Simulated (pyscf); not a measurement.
## Routes from •H₂Si–PH₂

Candidate steps break at most two bonds and form at most two. Each was searched with GFN2-xTB (tblite) first. Single points on ωB97X-D3(BJ)/def2-SVP structures (PySCF, gas phase). Energies: ωB97M-D3(BJ)/def2-TZVP, kcal/mol, from the reactant's lowest minimum found, doublet surface.

```tsv
products	type	ΔE‡	ΔE	ΔG‡ 298 K	ΔG‡ 900 K	ν‡ (cm⁻¹)
H₃Si–PH•	hydrogen shift	25.9	-7.2	23.8	24.5	1516i
[HSi=PH]• + H₂	elimination	68.7	+36.1	62.1	58.9	810i
```

Plain bond fissions and candidates not yet searched are not listed, and one of them may be faster. Each barrier is that of the saddle found; lower ones may exist.
